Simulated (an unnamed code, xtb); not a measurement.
Molecule: C₅H₈, charge 0, multiplicity 1. SMILES: C1CC12CC2
Structure (B3LYP-D3(BJ)/def2-TZVP (unnamed code) minimum search):
```xyz
13

C      0.0000     0.0000     0.0000
C     -0.0042     0.7545     1.2698
C     -0.0040    -0.7717     1.2594
C      0.7672     0.0086    -1.2621
C     -0.7590     0.0085    -1.2671
H     -0.9167     1.2536     1.5717
H      0.9063     1.2537     1.5777
H     -0.9164    -1.2750     1.5546
H      0.9065    -1.2748     1.5605
H      1.2695    -0.9007    -1.5682
H      1.2693     0.9221    -1.5558
H     -1.2591    -0.9009    -1.5764
H     -1.2593     0.9220    -1.5641
```

Harmonic wavenumbers from GFN2-xTB (xtb, at its own minimum), cm⁻¹: 283, 307, 307, 663, 799, 799, 844, 927, 927, 994, 1009, 1060, 1069, 1070, 1078, 1134, 1139, 1147, 1147, 1174, 1434, 1436, 1436, 1463, 1637, 3071, 3072, 3073, 3074, 3075, 3076, 3090, 3091.

Q: Give the harmonic wavenumbers at B3LYP-D3(BJ)/def2-TZVP (unnamed code, finite differences of forces, unscaled).

A: 294, 306, 306, 602, 791, 791, 846, 891, 891, 896, 1016, 1028, 1054, 1076, 1082, 1082, 1172, 1182, 1184, 1184, 1437, 1468, 1468, 1498, 1575, 3116, 3116, 3119, 3119, 3189, 3190, 3203, 3203 cm⁻¹. Zero-point energy 72.0 kcal/mol.

Q: From these and the geometry, give the ideal-gas thermochemistry at 298.15 K and 1 atm (rigid rotor, harmonic oscillator).

A: Point group D2d, rotational symmetry number 4. Rotational constants 10.62, 4.198, 4.198 GHz. S(trans) 38.57, S(rot) 22.20, S(vib) 6.38, S(elec, spin only) 0.00, S 67.2 cal/(mol K). H(298) - H(0) 3.68 kcal/mol; G - E(el) 55.7 kcal/mol.
